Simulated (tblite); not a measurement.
Compound: C5H4S.
Bonds: C1–C2 (triple), C2–C3, C3–C4, C3–C5 (double), C5–S6 (double). Hydrogens: H7 on C1; H8, H9, H10 on C4.

Computed with GFN2-xTB (tblite), gas phase: Langevin dynamics at 200 K from the optimised GFN2-xTB geometry, time step 0.5 fs, friction 0.01 fs⁻¹, 2000 steps.

Start geometry:
```
atom  x, y, z in Å
C1      2.368   -0.367    0.104
C2      1.218   -0.034    0.019
C3     -0.147    0.322   -0.074
C4     -1.176   -0.758    0.152
C5     -0.475    1.560   -0.351
S6     -0.879    3.027   -0.679
H7      3.373   -0.659    0.179
H8     -2.180   -0.353    0.051
H9     -1.056   -1.176    1.151
H10    -1.036   -1.557   -0.575
```

The statistics below take the 31 frames saved every 25 fs from 250 to 1000 fs; their kinetic temperature (all 3N coordinates) averages 192 K.

Question: How do the bond lengths spread?

Answer: 
| bond | start (Å) | mean (Å) | standard deviation (Å) | shortest (Å) | longest (Å) |
| --- | --- | --- | --- | --- | --- |
| C1≡C2 | 1.201 | 1.204 | 0.011 | 1.185 | 1.232 |
| C2–C3 | 1.413 | 1.418 | 0.025 | 1.359 | 1.477 |
| C3–C4 | 1.509 | 1.502 | 0.026 | 1.420 | 1.548 |
| C3=C5 | 1.310 | 1.313 | 0.019 | 1.269 | 1.353 |
| C5=S6 | 1.557 | 1.561 | 0.016 | 1.530 | 1.607 |
| C1–H7 | 1.048 | 1.050 | 0.012 | 1.025 | 1.072 |
| C4–H8 | 1.087 | 1.091 | 0.016 | 1.060 | 1.137 |
| C4–H9 | 1.089 | 1.097 | 0.030 | 1.041 | 1.159 |
| C4–H10 | 1.089 | 1.091 | 0.020 | 1.051 | 1.134 |

Question: Give the same statistics for bond angles, one of each kind among heavy atoms.

Answer: 
| angle | start (°) | mean (°) | standard deviation (°) | smallest (°) | largest (°) |
| --- | --- | --- | --- | --- | --- |
| C1–C2–C3 | 178.4 | 170.8 | 5.2 | 155.6 | 179.4 |
| C2–C3–C4 | 117.9 | 117.9 | 2.6 | 110.4 | 123.2 |
| C2–C3–C5 | 119.6 | 117.5 | 4.6 | 109.2 | 127.7 |
| C4–C3–C5 | 122.5 | 124.1 | 3.8 | 114.4 | 131.1 |
| C3–C5–S6 | 179.4 | 169.9 | 3.6 | 157.4 | 175.8 |

Question: How far does each atom move about its mean position (frames aligned on the start, all atoms weighted alike), and what rms force does it feel?

Answer: 
| atom | rms displacement (Å) | rms force (eV/Å) |
| --- | --- | --- |
| C1 | 0.13 | 1.17 |
| C2 | 0.12 | 1.36 |
| C3 | 0.09 | 1.65 |
| C4 | 0.05 | 1.70 |
| C5 | 0.13 | 1.46 |
| S6 | 0.20 | 0.85 |
| H7 | 0.19 | 0.54 |
| H8 | 0.34 | 0.60 |
| H9 | 0.34 | 0.98 |
| H10 | 0.34 | 0.70 |

The displacements run from 0.05 to 0.34 Å.

Question: How widely does the potential energy scatter, against a harmonic estimate?

Answer: Mean 0.22 eV above the start, standard deviation 0.066 eV, range 0.09 to 0.39 eV. For 24 classical harmonic modes at 200 K the canonical values are 24kT/2 = 0.21 eV and kT·√(24/2) = 0.060 eV.

The run is classical and short, so these are rough statistics of one trajectory.

What follows is the cost of the whole dynamics run. Time: 9.6 s; peak memory 0.18 GiB. Hardware: an Intel Xeon Platinum 8375C at 2.90 GHz with one thread, no GPU, shared host with 64 logical CPUs at a one-minute load of 29.
